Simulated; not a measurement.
## Surface energy of the (110) face of fcc Ir at several levels of theory

No measured value is used here.

```
level (code)     value (J/m²)
---------------  ------------
LDA             3.56
PBE             2.91
PBEsol          3.38
r²SCAN          3.18
HSE06           3.33
```

Density-functional levels without +SOC have no spin–orbit coupling. Computed faces are unreconstructed. The HSE06 slab has 8 atomic layers, the others 12. Exact exchange on metals is also sensitive to the k mesh and can open a false gap, so HSE06's place among the levels is uncertain. Values are at the level's own relaxed cell; HSE06 at the r²SCAN cell. The program's density-functional and Hartree–Fock values are scalar-relativistic unless marked +SOC, with PAW data made under PBE.

The program is a quantum-chemistry and plane-wave code.
